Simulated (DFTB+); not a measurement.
# DFTB2 run of C2H3OS− (SMILES CC(=O)[S-]), part 2 of 2

DFTB+ 25.1. The steps go on from the part before.

## Step 3: The distorted shape, same level

geo.gen reads:

```
7 C
C O S H
   1  1      0.369640      1.877529     -0.086262
   2  1     -0.079780     -0.843810      0.092710
   3  2      0.628570     -1.530080      0.824940
   4  3     -1.374010     -1.392440     -0.845740
   5  4      1.386390      2.114719      0.230498
   6  4     -0.333800      2.391259      0.570568
   7  4      0.201950      2.220709     -1.104892
```

dftb_in.hsd reads:

```
# DFTB2 energy and gradient
Geometry = GenFormat {
  <<< "geo.gen"
}

Hamiltonian = DFTB {
  SCC = Yes
  SlaterKosterFiles = Type2FileNames {
    Prefix = "slakos/"
    Separator = ""
    Suffix = ".spl"
    LowerCaseTypeName = Yes
  }
  MaxAngularMomentum {
    C = "p"
    O = "p"
    S = "d"
    H = "s"
  }
  Charge = -1
  SCCTolerance = 1e-08
  MaxSCCIterations = 300
  Filling = Fermi {
    Temperature [K] = 300
  }
  SpinPolarisation = Colinear {
    UnpairedElectrons = 0
  }
  SpinConstants {
    ShellResolvedSpin = No
    C = -0.023
    O = -0.028
    S = -0.016
    H = -0.072
  }
}

Analysis {
  PrintForces = Yes
}

Options {
  WriteResultsTag = Yes
}

ParserOptions {
  ParserVersion = 14
}
```

Command:

```console
$ dftb+ > run.log
```

The log of the run:

```text
|  DFTB+ development version (commit: a23bfb2)

Reading input file 'dftb_in.hsd'
Parser version: 14

--------------------------------------------------------------------------------
Reading SK-files:
./slakos/cc.spl
./slakos/co.spl
./slakos/cs.spl
./slakos/ch.spl
./slakos/oo.spl
./slakos/os.spl
./slakos/oh.spl
./slakos/ss.spl
./slakos/sh.spl
./slakos/hh.spl
Done.

Processed input in HSD format written to 'dftb_pin.hsd'

Starting initialization...
--------------------------------------------------------------------------------
WARNING!
-> Dipole printed for a charged system : origin dependent quantity
OpenMP threads:              1
Chosen random seed:          159282911
Current stacksize:           unlimited
Mode:                        Static calculation
Self consistent charges:     Yes
SCC-tolerance:                 0.100000E-07
Max. scc iterations:                    300
Shell resolved Hubbard:      No
Spin polarisation:           Yes
Nr. of up electrons:            12.000000
Nr. of down electrons:          12.000000
Periodic boundaries:         No
Electronic solver:           Relatively robust
Mixer:                       Broyden mixer
Mixing parameter:                  0.200000
Nr. of chrg. vec. in memory:            300
Max. SCC-cycles:                        300
Electronic temperature:              0.950045E-03 H      0.258520E-01 eV
Initial charges:             Set automatically (system chrg:  -0.100E+01)
Included shells:             C:  s, p
                             O:  s, p
                             S:  s, p, d
                             H:  s
Spin coupling constants:     C   1(s)-1(s):  -0.230000E-01
                             C   1(s)-2(p):  -0.230000E-01
                             C   2(p)-1(s):  -0.230000E-01
                             C   2(p)-2(p):  -0.230000E-01
                             O   1(s)-1(s):  -0.280000E-01
                             O   1(s)-2(p):  -0.280000E-01
                             O   2(p)-1(s):  -0.280000E-01
                             O   2(p)-2(p):  -0.280000E-01
                             S   1(s)-1(s):  -0.160000E-01
                             S   1(s)-2(p):  -0.160000E-01
                             S   1(s)-3(d):  -0.160000E-01
                             S   2(p)-1(s):  -0.160000E-01
                             S   2(p)-2(p):  -0.160000E-01
                             S   2(p)-3(d):  -0.160000E-01
                             S   3(d)-1(s):  -0.160000E-01
                             S   3(d)-2(p):  -0.160000E-01
                             S   3(d)-3(d):  -0.160000E-01
                             H   1(s)-1(s):  -0.720000E-01
Extra options:
                             Mulliken analysis
                             Force calculation
Force type                   original

--------------------------------------------------------------------------------

***  Geometry step: 0

 iSCC Total electronic   Diff electronic      SCC error
    1   -0.10358365E+02    0.00000000E+00    0.77847276E+00
    2   -0.96655770E+01   -0.10358365E+02    0.91123822E+00
    3   -0.10336430E+02    0.69278776E+00    0.35739630E+00
    4   -0.10407201E+02   -0.67085280E+00    0.25927884E+00
    5   -0.10424676E+02   -0.70771055E-01    0.19915716E+00
    6   -0.10456559E+02   -0.17475679E-01    0.46543150E-01
    7   -0.10350171E+02   -0.31882329E-01    0.34724464E+00
    8   -0.10451759E+02    0.10638744E+00    0.94635882E-01
    9   -0.10454754E+02   -0.10158779E+00    0.75008402E-01
   10   -0.10457654E+02   -0.29946348E-02    0.48551607E-01
   11   -0.10459655E+02   -0.28997804E-02    0.11227563E-01
   12   -0.10459767E+02   -0.20017518E-02    0.22434597E-02
   13   -0.10459758E+02   -0.11166506E-03    0.31415781E-02
   14   -0.10459767E+02    0.88052857E-05    0.66551428E-03
   15   -0.10459768E+02   -0.92975028E-05    0.45541092E-04
   16   -0.10459768E+02   -0.41412527E-06    0.44760026E-04
   17   -0.10459768E+02   -0.93280050E-10    0.26555190E-04
   18   -0.10459768E+02   -0.12510011E-08    0.11283376E-04
   19   -0.10459768E+02   -0.53602811E-09    0.88578597E-06
   20   -0.10459768E+02   -0.11780976E-09    0.24879570E-05
   21   -0.10459768E+02    0.49986681E-11    0.36993140E-06
   22   -0.10459768E+02   -0.55866423E-11    0.58603031E-08

Total Energy:                      -10.2674223889 H         -279.3908 eV
Extrapolated to 0K:                -10.2674223889 H         -279.3908 eV
Total Mermin free energy:          -10.2674223889 H         -279.3908 eV
Force related energy:              -10.2674223889 H         -279.3908 eV

--------------------------------------------------------------------------------
--------------------------------------------------------------------------------
SCC                                    +       0.02 ( 90.3%)       0.02 ( 92.0%)
--------------------------------------------------------------------------------
Missing                                +       0.00 (  9.7%)       0.00 (  8.0%)
Total                                  =       0.02 (100.0%)       0.03 (100.0%)
--------------------------------------------------------------------------------
```

detailed.out:

```text
Fermi distribution function

Calculation with static geometry

********************************************************************************
 iSCC Total electronic   Diff electronic      SCC error
   22   -0.10459768E+02   -0.55866423E-11    0.58603031E-08
********************************************************************************

 Total charge:    -1.00000000

 Atomic gross charges (e)
 Atom           Charge
    1      -0.54765360
    2       0.31058364
    3      -0.32220172
    4      -0.51860608
    5       0.02295946
    6       0.02464453
    7       0.03027378

Nr. of electrons (up):     12.00000000
Atom populations (up)
 Atom       Population
    1       2.27382680
    2       1.84470818
    3       3.16110086
    4       3.25930304
    5       0.48852027
    6       0.48767774
    7       0.48486311

l-shell populations (up)
 Atom Sh.   l       Population
    1   1   0       0.68297060
    1   2   1       1.59085620
    2   1   0       0.64976272
    2   2   1       1.19494546
    3   1   0       0.88783901
    3   2   1       2.27326185
    4   1   0       0.93231085
    4   2   1       2.28893067
    4   3   2       0.03806152
    5   1   0       0.48852027
    6   1   0       0.48767774
    7   1   0       0.48486311

Orbital populations (up)
 Atom Sh.   l   m       Population  Label
    1   1   0   0       0.68297060  s
    1   2   1  -1       0.65170301  p_y
    1   2   1   0       0.46913749  p_z
    1   2   1   1       0.47001570  p_x
    2   1   0   0       0.64976272  s
    2   2   1  -1       0.43589418  p_y
    2   2   1   0       0.37936560  p_z
    2   2   1   1       0.37968568  p_x
    3   1   0   0       0.88783901  s
    3   2   1  -1       0.74034259  p_y
    3   2   1   0       0.75550003  p_z
    3   2   1   1       0.77741923  p_x
    4   1   0   0       0.93231085  s
    4   2   1  -1       0.81012166  p_y
    4   2   1   0       0.79570908  p_z
    4   2   1   1       0.68309993  p_x
    4   3   2  -2       0.01678704  d_xy
    4   3   2  -1       0.00739434  d_yz
    4   3   2   0       0.00872798  d_z2
    4   3   2   1       0.00227291  d_xz
    4   3   2   2       0.00287925  d_x2-y2
    5   1   0   0       0.48852027  s
    6   1   0   0       0.48767774  s
    7   1   0   0       0.48486311  s

Nr. of electrons (down):     12.00000000
Atom populations (down)
 Atom       Population
    1       2.27382680
    2       1.84470818
    3       3.16110086
    4       3.25930304
    5       0.48852027
    6       0.48767774
    7       0.48486311

l-shell populations (down)
 Atom Sh.   l       Population
    1   1   0       0.68297060
    1   2   1       1.59085620
    2   1   0       0.64976272
    2   2   1       1.19494546
    3   1   0       0.88783901
    3   2   1       2.27326185
    4   1   0       0.93231085
    4   2   1       2.28893067
    4   3   2       0.03806152
    5   1   0       0.48852027
    6   1   0       0.48767774
    7   1   0       0.48486311

Orbital populations (down)
 Atom Sh.   l   m       Population  Label
    1   1   0   0       0.68297060  s
    1   2   1  -1       0.65170301  p_y
    1   2   1   0       0.46913749  p_z
    1   2   1   1       0.47001570  p_x
    2   1   0   0       0.64976272  s
    2   2   1  -1       0.43589418  p_y
    2   2   1   0       0.37936560  p_z
    2   2   1   1       0.37968568  p_x
    3   1   0   0       0.88783901  s
    3   2   1  -1       0.74034259  p_y
    3   2   1   0       0.75550003  p_z
    3   2   1   1       0.77741923  p_x
    4   1   0   0       0.93231085  s
    4   2   1  -1       0.81012166  p_y
    4   2   1   0       0.79570908  p_z
    4   2   1   1       0.68309993  p_x
    4   3   2  -2       0.01678704  d_xy
    4   3   2  -1       0.00739434  d_yz
    4   3   2   0       0.00872798  d_z2
    4   3   2   1       0.00227291  d_xz
    4   3   2   2       0.00287925  d_x2-y2
    5   1   0   0       0.48852027  s
    6   1   0   0       0.48767774  s
    7   1   0   0       0.48486311  s

Spin  up
Fermi level:                         0.0557816712 H            1.5179 eV
Band energy:                        -2.3997401466 H          -65.3003 eV
TS:                                  0.0000000000 H            0.0000 eV
Band free energy (E-TS):            -2.3997401466 H          -65.3003 eV
Extrapolated E(0K):                 -2.3997401466 H          -65.3003 eV
Input / Output electrons (up):     12.0000000000     12.0000000000

Spin  down
Fermi level:                         0.0557816712 H            1.5179 eV
Band energy:                        -2.3997401466 H          -65.3003 eV
TS:                                  0.0000000000 H            0.0000 eV
Band free energy (E-TS):            -2.3997401466 H          -65.3003 eV
Extrapolated E(0K):                 -2.3997401466 H          -65.3003 eV
Input / Output electrons (down):     12.0000000000     12.0000000000

Energy H0:                         -10.5938852531 H         -288.2743 eV
Energy SCC:                          0.1341173508 H            3.6495 eV
Energy SPIN:                         0.0000000000 H            0.0000 eV
Total Electronic energy:           -10.4597679022 H         -284.6248 eV
Repulsive energy:                    0.1923455133 H            5.2340 eV
Total energy:                      -10.2674223889 H         -279.3908 eV
Extrapolated to 0:                 -10.2674223889 H         -279.3908 eV
Total Mermin free energy:          -10.2674223889 H         -279.3908 eV
Force related energy:              -10.2674223889 H         -279.3908 eV

Non-constrained calculation

SCC converged

Total Forces
    1     -0.006913274661     -0.038959074882      0.005891782543
    2      0.016479253675     -0.033285497500      0.021917672408
    3     -0.010167699510      0.049620798404     -0.019513798915
    4     -0.001828922573      0.018360669156     -0.005776199965
    5      0.005289300590      0.001142437051      0.000337612651
    6     -0.003435457585      0.001793974257      0.003893956622
    7      0.000576800065      0.001326693513     -0.006751025345

Maximal derivative component:        0.496208E-01 au

Warning: dipole moment is not defined absolutely!
Dipole moment:    0.59063156    0.18807813    0.44361121 au
Dipole moment:    1.50123579    0.47804696    1.12754732 Debye
```

Run time: 0.12 s. Hardware: 1 thread of Intel Xeon Platinum 8259CL at 2.50GHz (Skylake/Cascade Lake), shared host.

## Step 4: Summary of results

The summary covers parts 1 to 2.

Level: DFTB2.

| quantity | value |
| --- | --- |
| first shape: total energy | -10.35163 Eh |
| first shape: HOMO energy | 1.69 eV |
| first shape: LUMO energy | 5.15 eV |
| first shape: HOMO–LUMO gap | 3.46 eV |
| first shape: largest force on an atom | 1.884 eV/Å |
| distorted shape: total energy | -10.26742 Eh |
| distorted shape: HOMO energy | 0.91 eV |
| distorted shape: LUMO energy | 2.13 eV |
| distorted shape: HOMO–LUMO gap | 1.22 eV |
| distorted shape: largest force on an atom | 2.791 eV/Å |
| energy change with the C1–C2 bond stretched from 1.536 to 2.764 Å | 2.291 eV |

**Reading.** With the C1–C2 bond stretched from 1.536 to 2.764 Å the energy rises by 2.29 eV (53 kcal/mol). The first shape isn't relaxed at this level, so the change isn't measured from a minimum. The largest force (first shape) is 1.88 eV/Å: the shape isn't a stationary point for this species at this level. The HOMO (first shape) lies at positive energy, 1.69 eV: the electron is unbound at this level or held by a compact basis; values depend on the basis. Mulliken charges (distorted shape) run from -0.55 on C1 to +0.31 on C2. The HOMO (distorted shape) lies at positive energy, 0.91 eV: the electron is unbound at this level or held by a compact basis; values depend on the basis.
